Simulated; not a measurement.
## Nudged elastic band run: BH₄OSi, charge -1

Input file:

```yaml
crystal:
  periodic: [false, false, false]
  atoms:
    - { symbol: O, position_ang: [-1.783967, -1.260938, 0.607707] }
    - { symbol: B, position_ang: [-0.537872, -1.263694, 0.221319] }
    - { symbol: Si, position_ang: [0.364677, 0.674346, -0.135103] }
    - { symbol: H, position_ang: [0.217971, -2.22476, 0.018403] }
    - { symbol: H, position_ang: [1.846071, 0.923258, -0.55434] }
    - { symbol: H, position_ang: [0.255154, 1.647324, 1.06279] }
    - { symbol: H, position_ang: [-0.362024, 1.504474, -1.220765] }
total_charge: -1
basis:
  gaussian: { orbitals: "6-31G" }
hamiltonian:
  xc: pbe
  dispersion: d4
neb:
  order_check: false
  images: 5
  f_tol: 0.05
  max_iterations: 60
  initial_path: idpp
  final_atoms:
    - { symbol: O, position_ang: [-1.0696427, -1.81504406, -0.85345338] }
    - { symbol: B, position_ang: [-0.53091148, -1.27008757, 0.20240265] }
    - { symbol: Si, position_ang: [0.30696859, 0.71326192, -0.04583758] }
    - { symbol: H, position_ang: [-0.41677393, -1.728481, 1.34856829] }
    - { symbol: H, position_ang: [1.44836361, 0.78222477, -1.08956262] }
    - { symbol: H, position_ang: [0.93496865, 1.57421369, 1.09317821] }
    - { symbol: H, position_ang: [-0.67296275, 1.74392225, -0.65528457] }
```

Command:

```bash
$ dft run input.yaml --threads 1 --pin off --max-ram 2048MiB --backend cpu --events-out ev --progress --plain --runs-dir out
```

Output, in part (warnings, iteration lines, the closing report on the highest movable image, with atoms numbered from 0):

```
NEB end point (image 0): max|allowed force component| = 3.141e-3 eV/Å (the criterion of neb.relax_end_points is 1.000e-2)
NEB end point (image 6): max|allowed force component| = 6.508e-3 eV/Å (the criterion of neb.relax_end_points is 1.000e-2)
NEB iter   1: max|band force component| = 6.223e-1 eV/Å  barrier→ = 0.0529 eV  barrier← = 0.0528 eV  Δτ_max = 0.1045 Å  (151 SCF iters)
NEB iter   2: max|band force component| = 2.589e-1 eV/Å  barrier→ = 0.0187 eV  barrier← = 0.0186 eV  CI = image 3  Δτ_max = 0.0433 Å  (124 SCF iters)
NEB iter   3: max|band force component| = 3.523e-1 eV/Å  barrier→ = 0.0147 eV  barrier← = 0.0146 eV  CI = image 2  Δτ_max = 0.0217 Å  (125 SCF iters)
NEB iter   4: max|band force component| = 1.030e-1 eV/Å  barrier→ = 0.0115 eV  barrier← = 0.0114 eV  CI = image 3  Δτ_max = 0.0375 Å  (120 SCF iters)
NEB iter   5: max|band force component| = 5.830e-2 eV/Å  barrier→ = 0.0099 eV  barrier← = 0.0098 eV  CI = image 3  Δτ_max = 0.0247 Å  (119 SCF iters)
NEB iter   6: max|band force component| = 4.592e-2 eV/Å  barrier→ = 0.0087 eV  barrier← = 0.0086 eV  CI = image 3  Δτ_max = 0.0000 Å  (220 SCF iters)
Total energy: -10658.02780934 eV, -391.6752977227 hartree
Atom 0 at    -1.702269    -1.577874    -0.348050 Å, force    -0.023700    -0.010906    -0.009153 eV/Å
Atom 1 at    -0.530325    -1.281681     0.137962 Å, force     0.000771     0.014974     0.001951 eV/Å
Atom 2 at     0.288695     0.716346    -0.086370 Å, force     0.013974    -0.004481     0.002931 eV/Å
Atom 3 at     0.256796    -2.010883     0.763241 Å, force     0.023789     0.002191     0.008847 eV/Å
Atom 4 at     1.671752     0.882505    -0.780479 Å, force    -0.006748    -0.007891     0.008810 eV/Å
Atom 5 at     0.568347     1.539919     1.203910 Å, force    -0.002391    -0.012699    -0.006271 eV/Å
Atom 6 at    -0.552985     1.731678    -0.890204 Å, force    -0.005695     0.018812    -0.007117 eV/Å
Dipole moment:     0.296140     0.324651     0.043580 e Å
```

It converged. A vibrational analysis at the climbing image gives one clearly imaginary mode, 52i cm⁻¹: a first-order saddle point. Limits of this set-up: no polarisation functions, an anion without diffuse functions, the dipole of an ion depends on the origin.

Final band (atoms are numbered from 1 in the order of the input):

```csv
image,path coordinate (Å),energy (eV),dihedral O1–B2–Si3–H6 (°)
0,0.00,0.000,54
1,0.47,0.002,74
2,0.95,0.007,95
3,1.42,0.009,118
4,1.89,0.007,140
5,2.36,0.003,159
6,2.83,0.000,177
```

Time of the run: 33 s on 1 thread of Arm Neoverse V2 (shared host), peak memory 0.087 GiB.
